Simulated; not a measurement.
C₂H₆S, triplet, at the geometry of the source list (a higher spin typed on purpose: for a closed-shell molecule this is an excited state); CCSD/STO-3G.

This input is right and runs as meant.

Input for the program:
Input:
```yaml
crystal:
  periodic: [false, false, false]
  atoms:
    - {symbol: C, position_ang: [-0.79640000, 0.53010000, 0.05840000]}
    - {symbol: C, position_ang: [0.09700000, -0.67710000, -0.14880000]}
    - {symbol: S, position_ang: [1.71710000, -0.49070000, 0.67610000]}
    - {symbol: H, position_ang: [-1.76070000, 0.36040000, -0.41580000]}
    - {symbol: H, position_ang: [-0.34760000, 1.42080000, -0.37700000]}
    - {symbol: H, position_ang: [-0.95460000, 0.70670000, 1.11970000]}
    - {symbol: H, position_ang: [-0.33710000, -1.56940000, 0.30160000]}
    - {symbol: H, position_ang: [0.27990000, -0.86670000, -1.20670000]}
    - {symbol: H, position_ang: [2.10240000, 0.58600000, -0.00740000]}
basis:
  gaussian:
    orbitals: STO-3G
magnetization: {spin_polarized: true, initial_magnetization: 2}
correlation: {method: ccsd}
```

It converges to -471.36425 Eh.

Edit:
```diff
 correlation: {method: ccsd}
+total_charge: 0.5
```

**Question.** Predict the outcome of the edited job.

**Answer.** The charge isn't a whole number. The program stops before any SCF cycle: `Error: invalid value for 'total_charge': a molecule in open space takes a whole number`.

Edit:
```diff
     orbitals: STO-3G
-magnetization: {spin_polarized: true, initial_magnetization: 2}
+magnetization: {spin_polarized: true, initial_magnetization: 3}
 correlation: {method: ccsd}
```

**Question.** What does the program do after this edit?

**Answer.** initial_magnetization was given the multiplicity, not the unpaired electrons. The program stops before any SCF cycle: `Error: a molecule whose nuclei and cores have a total charge of 34 cannot have a net charge of 0 together with 3 unpaired electrons`.

Edit:
```diff
 crystal:
-  periodic: [false, false, false]
   atoms:
```

**Question.** What does the program do after this edit?

**Answer.** periodic was left out. The program stops before any SCF cycle: `Error: YAML parse error: error: line 2 column 3: crystal: missing field 'lattice' (a structure is typed as 'lattice' and 'atoms', a molecule's as 'atoms' in Å alone, or read from a run's directory, 'checkpoint')`.

Edit:
```diff
   gaussian:
-    orbitals: STO-3G
+  orbitals: STO-3G
 magnetization: {spin_polarized: true, initial_magnetization: 2}
```

**Question.** What happens when this is run?

**Answer.** The block under gaussian lost its indent. The program stops before any SCF cycle: `Error: YAML parse error: error: line 14 column 11: 'gaussian:' is empty; name the basis at 'orbitals', or remove the key`.
